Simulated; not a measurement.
Zinc-blende MgS (metastable phase) was calculated with PBE-D3(BJ) (PAW).

Numerical settings: plane-wave cutoff 500 eV, scalar-relativistic PAW data made under PBE.

Computed at the level's own relaxed cell.

Problem. Give the computed equilibrium volume per atom and lattice parameter a.

Solution. 
* **equilibrium volume per atom**: 22.27 Å³/atom
* **lattice parameter a**: 5.627 Å

The computed numbers hold no vibrational or temperature effects.

Cost on a shared machine: very roughly 4 core-seconds.

The program is a first-principles code.
